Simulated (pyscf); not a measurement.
PySCF, gas phase, ωB97X-D3(BJ)/def2-SVP geometries. MP2 and CC: frozen core, UHF for open shells. ΔMP2 is the change of the MP2 total energy from the triple- to the quadruple-zeta basis.

Task: Estimate the classical barrier height and the reaction energy of `[SeH2]` + `[GeH2]` [singlet] + `[FH]` -> `[GeH3][SeH]` + `[FH]` at CCSD(T)/def2-TZVPP + ΔMP2(QZVPP). The step runs on the singlet surface, breaks H–Se, F–H and forms Ge–Se, Ge–H, F–H; take the separated reactants as zero.

Result: ΔE‡ = -8.5 kcal/mol, ΔE = -54.0 kcal/mol. Zero-point energy shifts the barrier by +2.6 kcal/mol. It is a multi-bond step, with an imaginary mode of 1598i cm⁻¹. On the reactant side the descent ends in an adduct with a Ge–Se contact, 29.6 kcal/mol under the separated species and 13.3 kcal/mol under the saddle at ωB97X-D3(BJ)/def2-TZVP. On the product side the descent ends in a complex, 6.3 kcal/mol under the separated species and 49.3 kcal/mol under the saddle at ωB97X-D3(BJ)/def2-TZVP. At CCSD(T) the saddle lies under the separated reactants, which points to a path from their complex (located at ωB97X-D3(BJ) alone). What is counted as formed (Ge–Se) is already present as a longer contact in the reactant adduct; forming that adduct is a step of its own. At ωB97X-D3(BJ)/def2-TZVP the barrier from the zero used here is -16.3 kcal/mol. One saddle was located; it need not be the lowest between these sides. The CCSD(T) − MP2 part came from the unnamed code, without density fitting, on the same reference. The frozen core leaves the outer d or s,p core shells of the metals and heavy elements correlated in the MP2 and CC values, and def2-TZVPP describes them poorly, which can shift differences by a few kcal/mol. Elements up to Kr have no core potential and no relativistic terms here.
